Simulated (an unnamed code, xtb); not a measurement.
**Ranking isomers of C3H3NS**

4 gas-phase structures of C3H3NS, from a drawn sample of its isomers (lower ones may exist). Each was relaxed with GFN2-xTB:

A. `[C-]#[N+]C(C)=S`, a singlet
B. `N#C[C@@H]1CS1`, a singlet
C. `CC(=S)C#N`, a singlet
D. `N#CCC=S`, a singlet

Task: Which do you expect lowest at r2SCAN-D4/def2-SVP, and how would the others follow?

Result: Calculated order at r2SCAN-D4/def2-SVP: C (0.000), B (0.131), D (0.240), A (0.779) eV.

Energies above the lowest of each column, in eV; the last columns are at B3LYP-D3(BJ)/def2-SVP geometries (a dash: not run or not comparable):

```json
{"structure": "C", "GFN2-xTB": "0.082", "HF/STO-3G": "0.360", "r2SCAN-D4/def2-SVP": "0.000", "B3LYP-D3(BJ)/def2-SVP": "0.000", "CCSD(T)/def2-SVP + ΔMP2/def2-TZVPP": "0.000"}
{"structure": "B", "GFN2-xTB": "0.000", "HF/STO-3G": "0.000", "r2SCAN-D4/def2-SVP": "0.131", "B3LYP-D3(BJ)/def2-SVP": "0.200", "CCSD(T)/def2-SVP + ΔMP2/def2-TZVPP": "0.065"}
{"structure": "D", "GFN2-xTB": "0.281", "HF/STO-3G": "0.628", "r2SCAN-D4/def2-SVP": "0.240", "B3LYP-D3(BJ)/def2-SVP": "0.189", "CCSD(T)/def2-SVP + ΔMP2/def2-TZVPP": "0.103"}
{"structure": "A", "GFN2-xTB": "0.829", "HF/STO-3G": "1.228", "r2SCAN-D4/def2-SVP": "0.779", "B3LYP-D3(BJ)/def2-SVP": "0.686", "CCSD(T)/def2-SVP + ΔMP2/def2-TZVPP": "–"}
```

CCSD(T)/def2-SVP + ΔMP2/def2-TZVPP puts C lowest of those it was run on; GFN2-xTB picks B, HF/STO-3G picks B. Flexible structures stand in one conformer each, not always the lowest. Frequencies (B3LYP-D3(BJ)/def2-SVP) were run for B, C, D alone. The ΔMP2 step shifts differences by up to 0.179 eV, which makes them less sure. ΔMP2 is the change of the MP2 energy from the smaller to the larger basis.

Over these structures GFN2-xTB departs from r2SCAN-D4/def2-SVP by 0.071 eV on average once a common shift is removed. The r2SCAN-D4/def2-SVP energy: about 1.5 s on a shared host (unnamed code, xtb 6.7.1).
